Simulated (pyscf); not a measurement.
Single points on ωB97X-D3(BJ)/def2-SVP structures (PySCF, gas phase).

Q: For the elementary gas-phase step HO–SiH₂–NH–AlH₂ (SMILES O[SiH2][NH][AlH2]) + H₂ (SMILES [H][H]) → H₂N–SiH₂–OH (SMILES N[SiH2]O) + AlH₃ (SMILES [AlH3]) (singlet surface; Al–N, H–H broken, H–N, Al–H formed), what barrier and reaction energy does ωB97M-D3(BJ)/def2-TZVP give, measured from the separated reactants?

A: ΔE‡ = 26.2 kcal/mol, ΔE = +24.5 kcal/mol. Zero-point energy shifts the barrier by +2.5 kcal/mol. It is a four-centre exchange, with an imaginary mode of 1386i cm⁻¹. On the product side the descent ends in an adduct with a Al–N contact, 32.0 kcal/mol under the separated species and 31.0 kcal/mol under the saddle at ωB97X-D3(BJ)/def2-TZVP. What is counted as broken (Al–N) persists as a longer contact in the product adduct; parting that adduct is a step of its own. At the saddle there is also a short Al–H contact that neither side keeps. HO–SiH₂–NH–AlH₂ is closed into a four-membered ring by a dative O→Al contact, which also brings Al close to Si without a bond between them. HO–SiH₂–NH–AlH₂ lies 17.2 kcal/mol over its isomer H₂N–AlH–O–SiH₃ (electronic energy, ωB97M-D3(BJ)). This is the saddle that the search found; another between the same sides may lie lower.
